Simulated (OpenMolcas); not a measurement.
C2H3F2 (SMILES [CH2]C(F)F): methods side by side

The species is C2H3F2 (7 atoms), meant as a doublet with charge 0. SMILES: `[CH2]C(F)F`. The shape is that of a PBE0-D4/def2-TZVP optimisation. This is one conformer, not always the lowest.

```xyz
7

C    -0.4680    0.7431   -0.0251
C     0.3488   -0.4831   -0.0095
F     0.4999   -0.9444    1.2628
F    -0.2458   -1.4664   -0.7389
H    -1.0574    0.9780   -0.8997
H    -0.3760    1.4517    0.7854
H     1.3597   -0.3469   -0.4209
```

Each level gives the dipole moment (D). The values are calculated.

| level | kind | program | value (D) |
| --- | --- | --- | --- |
| UHF/def2-SVPD | Hartree–Fock | OpenMolcas | 2.55 |
| U-revPBE/def2-SVPD | GGA | OpenMolcas | 2.18 |
| UPBE/def2-SVPD | GGA | OpenMolcas | 2.20 |
| U-r2SCAN/def2-SVPD | meta-GGA | OpenMolcas | 2.25 |
| UM06-L/def2-SVPD | meta-GGA | OpenMolcas | 2.20 |
| UTPSS/def2-SVPD | meta-GGA | OpenMolcas | 2.23 |
| UBHLYP/def2-SVPD | global hybrid | OpenMolcas | 2.45 |
| UM06-2X/def2-SVPD | hybrid meta-GGA | OpenMolcas | 2.39 |

The values span 2.18 to 2.55 D. Magnitudes only.

Timing: 8 timed runs behind this (inputs of 7 atoms) took 16 s to 1.7 min of wall time each (median 88 s), on one thread of Arm Neoverse V2. Launch command of the longest: `pymolcas run.input > run.log`. The hosts were shared with other jobs.
